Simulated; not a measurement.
A run for the program: R-wB97M-V/def2-TZVPPD on NH3 (SMILES N) with ghost functions, monomers drawn apart or pushed together. Files ending in .json are basis or fitting sets from the Basis Set Exchange.

Input:
```yaml
crystal:
  periodic: [false, false, false]
  atoms:
    - {symbol: N, position_ang: [-0.64619848, -0.45041882, 4.33120049]}
    - {symbol: H, position_ang: [-1.20499270, -1.08160429, 4.90246782]}
    - {symbol: H, position_ang: [0.31874656, -0.48421773, 4.65337821]}
    - {symbol: H, position_ang: [-0.98040384, 0.50080996, 4.47094117]}
basis:
  gaussian:
    orbitals: def2-TZVPPD.json
    ghost_atoms:
      - {symbol: B, position_ang: [-0.50137008, -0.65926087, 2.17377004]}
      - {symbol: Br, position_ang: [0.68957657, 0.74433087, 1.27651766]}
      - {symbol: H, position_ang: [-0.02900215, -1.75213082, 2.06341023]}
      - {symbol: H, position_ang: [-1.64117787, -0.52908528, 1.83677519]}
hamiltonian:
  xc: {name: wB97M-V}
scf: {lower_state_search: off}
```

Task: Predict the final total energy.

Result: -56.5531 hartree.

Task: How many basis functions does it have, and what does it roughly cost on one machine?

Result: 216 functions; very roughly 7 core-seconds.
